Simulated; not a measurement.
1T (CdI2-type) SnS2, treated with r²SCAN-D4 (plane waves, PAW).

Settings: plane-wave cutoff 560 eV, 12×12×6 k mesh (along the axes of the cell as run), Fermi–Dirac smearing 0.01 eV, scalar-relativistic PAW data made under PBE.

Energies at three volumes about the minimum:

| V (Å³/atom) | E − E_lowest (meV/atom) |
|---|---|
| 22.798 | 0.73 |
| 23.263 | 0.00 |
| 23.729 | 0.58 |

Question: Fit a parabola by hand: where is the minimum, and what is the bulk modulus?

Answer: Slopes: (0.00 − 0.73)/(23.263 − 22.798) = -1.570 and (0.58 − 0.00)/(23.729 − 23.263) = 1.245 meV/Å³. Curvature E″ = 2 × (1.245 − (-1.570))/(23.729 − 22.798) = 6.047 meV/Å⁶. From the middle of the first interval, the slope vanishes at V0 = 23.0305 − (-1.570)/6.047 = 23.290 Å³/atom. B = V0 E″ = 23.290 × 6.047 meV/Å³ × 0.1602 GPa per meV/Å³ = 22.6 GPa. The full Birch–Murnaghan fit to all volumes gives V0 = 23.269 Å³/atom and B0 = 22.4 GPa.

Shape and atoms are relaxed at each volume.

Note: the bulk modulus comes from volumes at which shape and atoms were relaxed.

The program is a quantum-chemistry and plane-wave code.
